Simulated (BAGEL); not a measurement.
# ROHF/6-31G(d) (density fitting with qzvpp-jkfit, spherical functions) run of AlHClO (SMILES [O][AlH][Cl])

Aim: the vertical doublet–quartet gap of AlHClO at ROHF/6-31G* (density fitting with qzvpp-jkfit, spherical functions), from 2 runs. 

Program for the calculation: BAGEL 1.2.2.

2 further runs of the same task are left out: 1 that didn't finish, 1 set aside as unsound or not needed.

## 1. Starting point

The species is AlHClO (4 atoms), meant as a doublet with charge 0. As SMILES, `[O][AlH][Cl]`. Geometry: relaxed at PBE0-D4/def2-TZVP.

Bond lengths: O1–Al2 1.729 Å, Al2–Cl3 2.081 Å, Al2–H4 1.566 Å. Angles: O1–Al2–Cl3 116.2°, O1–Al2–H4 118.8°, Cl3–Al2–H4 125.0°.

## 2. A single-point energy at ROHF/6-31G(d) (density fitting with qzvpp-jkfit, spherical functions)

input.json reads:

```json
{ "bagel" : [

{
  "title" : "molecule",
  "basis" : "6-31gs.json",
  "df_basis" : "qzvpp-jkfit",
  "angstrom" : "true",
  "geometry" : [
    { "atom" : "O", "xyz" : [       0.290600,      -1.035900,       1.350600 ] },
    { "atom" : "Al", "xyz" : [       0.118400,       0.049000,       0.015600 ] },
    { "atom" : "Cl", "xyz" : [      -1.573200,      -0.210600,      -1.168800 ] },
    { "atom" : "H", "xyz" : [       1.219700,       1.137300,      -0.217800 ] }
  ]
},

{
  "title" : "rohf",
  "nopen" : 1
},

{
  "title" : "print",
  "file" : "orbitals.molden",
  "orbitals" : "true"
}

]}
```

The basis set 6-31G* is read from a file made from the Basis Set Exchange's data (not shown).

Command:

```console
$ BAGEL_NUM_THREADS=1 BAGEL input.json > input.out
```

The program printed:

```text
* using 1 threads per process

  ===============================================================
  ===============================================================

  *** Geometry ***

  { "atom" : "O", "xyz" : [      0.549154,     -1.957567,      2.552264 ] },
  { "atom" : "Al", "xyz" : [      0.223744,      0.092597,      0.029480 ] },
  { "atom" : "Cl", "xyz" : [     -2.972917,     -0.397976,     -2.208712 ] },
  { "atom" : "H", "xyz" : [      2.304899,      2.149186,     -0.411582 ] },

  Number of auxiliary basis functions:      351

  Since a DF basis is specified, we compute 2- and 3-index integrals:
    o Being stored without compression. Storage requirement is 0.008 GB

  Number of basis functions:       52
  Number of electrons      :       39

    * METHOD: MOLECULE                             0.10

  *** Open-shell HF ***

  === Nuclear Repulsion ===
   118.8905812395

      * DIIS with orbital gradients will be used.

  === ROHF iteration (6-31gs.json) ===
      0       -776.28331221          0.07491060           0.04
      1       -775.39767055          0.14958204           0.04
      2       -775.24291336          0.13812988           0.04
      3       -776.81484290          0.02160689           0.04
      4       -776.87108133          0.00918100           0.04
      5       -776.88526877          0.00181851           0.04
      6       -776.88658124          0.00121584           0.04
      7       -776.88713492          0.00105858           0.04
      8       -776.88822700          0.00081791           0.04
      9       -776.88937659          0.00043113           0.04
     10       -776.88975332          0.00018154           0.04
     11       -776.88980944          0.00008528           0.04
     12       -776.88981226          0.00002781           0.04
     13       -776.88981317          0.00000910           0.04
     14       -776.88981323          0.00000315           0.04
     15       -776.88981323          0.00000106           0.04
     16       -776.88981326          0.00000072           0.04
     17       -776.88981326          0.00000054           0.04
     18       -776.88981326          0.00000034           0.04
     19       -776.88981326          0.00000018           0.04
     20       -776.88981326          0.00000009           0.04
     21       -776.88981326          0.00000004           0.04
     22       -776.88981326          0.00000001           0.04
     23       -776.88981326          0.00000001           0.04
    * SCF iteration converged.

    * S^2 (ROHF) is 0.7500

    * Permanent dipole moment:
           (   -0.413382,    -0.490305,     0.177094) a.u.

    * METHOD: ROHF                                 1.04

    * METHOD: PRINT                                0.01

  ===============================================================
```

Wall time 1.3 s (1 thread of Arm Neoverse V1, shared host).

## 3. The quartet, same level

Edit input.json of step 2 so:

```diff
@@ -6,3 +6,3 @@
   "df_basis" : "qzvpp-jkfit",
-  "angstrom" : "true",
+  "angstrom" : true,
   "geometry" : [
@@ -17,3 +17,3 @@
   "title" : "rohf",
-  "nopen" : 1
+  "nopen" : 3
 },
@@ -23,3 +23,3 @@
   "file" : "orbitals.molden",
-  "orbitals" : "true"
+  "orbitals" : true
 }
```

The basis set 6-31G* is read from a file made from the Basis Set Exchange's data (not shown).

Command:

```console
$ BAGEL_NUM_THREADS=1 BAGEL input.json > input.out
```

The program printed:

```text
* using 1 threads per process

  ===============================================================
  ===============================================================

  *** Geometry ***

  { "atom" : "O", "xyz" : [      0.549154,     -1.957567,      2.552264 ] },
  { "atom" : "Al", "xyz" : [      0.223744,      0.092597,      0.029480 ] },
  { "atom" : "Cl", "xyz" : [     -2.972917,     -0.397976,     -2.208712 ] },
  { "atom" : "H", "xyz" : [      2.304899,      2.149186,     -0.411582 ] },

  Number of auxiliary basis functions:      351

  Since a DF basis is specified, we compute 2- and 3-index integrals:
    o Being stored without compression. Storage requirement is 0.008 GB

  Number of basis functions:       52
  Number of electrons      :       39

    * METHOD: MOLECULE                             0.10

  *** Open-shell HF ***

  === Nuclear Repulsion ===
   118.8905812395

      * DIIS with orbital gradients will be used.

  === ROHF iteration (6-31gs.json) ===
      0       -775.99128060          0.07381694           0.04
      1       -774.35463653          0.16798491           0.04
      2       -773.08385113          0.17628697           0.04
      3       -776.39366165          0.04222797           0.04
      4       -776.55746878          0.01789250           0.04
      5       -776.58306329          0.00818590           0.04
      6       -776.59371740          0.00252568           0.04
      7       -776.59701611          0.00139639           0.04
      8       -776.59911338          0.00078237           0.04
      9       -776.59994444          0.00024016           0.04
     10       -776.60025807          0.00011270           0.04
     11       -776.60027836          0.00005692           0.04
     12       -776.60026823          0.00002352           0.04
     13       -776.60027215          0.00001577           0.04
     14       -776.60027905          0.00001723           0.04
     15       -776.60027742          0.00001432           0.04
     16       -776.60027752          0.00000991           0.04
     17       -776.60027920          0.00000260           0.04
     18       -776.60027765          0.00000143           0.04
     19       -776.60027748          0.00000078           0.04
     20       -776.60027767          0.00000053           0.04
     21       -776.60027770          0.00000043           0.04
     22       -776.60027767          0.00000042           0.04
     23       -776.60027768          0.00000042           0.04
     24       -776.60027768          0.00000041           0.04
     25       -776.60027767          0.00000038           0.04
     26       -776.60027767          0.00000037           0.04
     27       -776.60027767          0.00000035           0.04
     28       -776.60027767          0.00000024           0.04
     29       -776.60027768          0.00000017           0.04
     30       -776.60027770          0.00000007           0.04
     31       -776.60027769          0.00000004           0.04
     32       -776.60027768          0.00000003           0.04
     33       -776.60027768          0.00000002           0.04
     34       -776.60027768          0.00000003           0.04
     35       -776.60027768          0.00000002           0.04
     36       -776.60027768          0.00000002           0.04
     37       -776.60027768          0.00000001           0.04
     38       -776.60027768          0.00000001           0.04
     39       -776.60027768          0.00000001           0.04
     40       -776.60027768          0.00000001           0.04
     41       -776.60027768          0.00000001           0.04
     42       -776.60027768          0.00000001           0.04
     43       -776.60027768          0.00000001           0.04
     44       -776.60027768          0.00000001           0.04
     45       -776.60027768          0.00000001           0.04
     46       -776.60027768          0.00000001           0.04
     47       -776.60027768          0.00000001           0.04
     48       -776.60027768          0.00000001           0.04
     49       -776.60027768          0.00000001           0.04
     50       -776.60027768          0.00000001           0.04
     51       -776.60027768          0.00000001           0.04
     52       -776.60027768          0.00000001           0.04
     53       -776.60027768          0.00000001           0.04
     54       -776.60027768          0.00000001           0.04
     55       -776.60027768          0.00000001           0.04
    * SCF iteration converged.

    * S^2 (ROHF) is 3.7500

    * Permanent dipole moment:
           (   -0.772499,     0.234665,    -0.926466) a.u.

    * METHOD: ROHF                                 2.33

    * METHOD: PRINT                                0.01

  ===============================================================
```

It took 2.6 s on 1 thread of Arm Neoverse V1, shared host.

## 4. What came out

Level: ROHF/6-31G* (density fitting with qzvpp-jkfit, spherical functions).

```
                                        quantity          value
                           doublet: total energy  -776.88981 Eh
                          doublet: dipole moment         1.69 D
                                   doublet: ⟨S²⟩          0.750
                           quartet: total energy  -776.60028 Eh
                          quartet: dipole moment         3.12 D
                                   quartet: ⟨S²⟩          3.750
vertical energy of the quartet above the doublet       7.879 eV
```

In words: At this shape the quartet lies 7.88 eV (182 kcal/mol) above the doublet.
